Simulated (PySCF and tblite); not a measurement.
The numbers below are computed, except where a source is named.
System: C₄H₈N₂, numbered as in [CH3:1][N:2]=[C:3]1[CH2:4][NH:5][CH2:6]1.

Motion: pyramidal inversion at N5. GFN2-xTB gives an electronic barrier of 5.7 kcal/mol.

Q: What does CAM-B3LYP/pcSseg-1 + D3(BJ) give on B3LYP-D3(BJ)/def2-SVP geometries?

A: A barrier of 4.8 kcal/mol, 0.8 below the tight-binding barrier (from unrounded values) and, with GFN2-xTB thermal terms, ΔG‡(298 K) = 4.0 kcal/mol and k = 7.9×10⁹ s⁻¹ (1 equivalent path).

Q: And the level of the geometries itself, B3LYP-D3(BJ)/def2-SVP?

A: 4.5 kcal/mol.

Programs: tblite and PySCF.

The calculation behind this (14 atoms in its input) took 1.7 min on one thread of AMD EPYC 7B13, with a peak memory of 0.74 GiB. The host was shared with other jobs.
